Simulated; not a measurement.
Breaking the F1–F2 bond in F2 (multiplicity 1 held). Energies count from the point at 1.396 Å.


Signs of static correlation in cc-pVTZ, with CASSCF(14,8), from runs.

```
R (Å)  T1 of restricted CCSD  ⟨S²⟩ of UHF  largest double amplitude of restricted CCSD  weight of the CASSCF reference in MRCISD               CASSCF natural occupations
-----  ---------------------  -----------  -------------------------------------------  ----------------------------------------  ---------------------------------------
1.117                  0.006        0.000                                        0.048                                     0.940  2.00 2.00 2.00 2.00 2.00 2.00 1.97 0.03
1.257                  0.008        0.000                                        0.103                                     0.938  2.00 2.00 2.00 2.00 2.00 2.00 1.94 0.07
1.396                  0.010        0.299                                        0.161                                     0.937  2.00 2.00 2.00 2.00 2.00 2.00 1.88 0.12
1.536                  0.013        0.667                                        0.225                                     0.937  2.00 2.00 2.00 2.00 2.00 2.00 1.79 0.21
1.676                  0.016   (withheld)                                        0.292                                     0.938  2.00 2.00 2.00 2.00 2.00 2.00 1.68 0.32
1.885                  0.020        0.939                                   (withheld)                                     0.939  2.00 2.00 2.00 2.00 2.00 2.00 1.50 0.50
2.095                  0.024        0.979                                        0.497                                     0.939  2.00 2.00 2.00 2.00 2.00 2.00 1.35 0.66
2.444                  0.028        1.003                                        0.632                                     0.940  2.00 2.00 2.00 2.00 2.00 2.00 1.17 0.83
2.793                  0.030        1.007                                        0.719                                     0.940  2.00 2.00 2.00 2.00 2.00 2.00 1.05 0.95
3.212                  0.029        1.007                                        0.775                                     0.940  2.00 2.00 2.00 2.00 2.00 2.00 1.00 1.00
3.770                  0.028        1.007                                        0.807                                     0.940  2.00 2.00 2.00 2.00 2.00 2.00 1.00 1.00
4.469                  0.027        1.007                                        0.822                                     0.940  2.00 2.00 2.00 2.00 2.00 2.00 1.00 1.00
5.586                  0.027        1.007                                        0.830                                     0.940  2.00 2.00 2.00 2.00 2.00 2.00 1.00 1.00
```

Q: Complete the blanks.

A: 
- 1.676, ⟨S²⟩ of UHF: 0.833
- 1.885, largest double amplitude of restricted CCSD: 0.397

Doubts at one or more of the structures used: a restricted determinant that unrestricted orbitals would lower (R-CCSD(T)/cc-pVTZ); other coupled-cluster roots lie near (R-CCSD(T)/cc-pVTZ); a spin-contaminated determinant (U-CCSD(T)/cc-pVTZ); T1 above 0.05 (U-CCSD(T)/cc-pVTZ); the program's own flag: other amplitudes (U-CCSD(T)/cc-pVTZ).
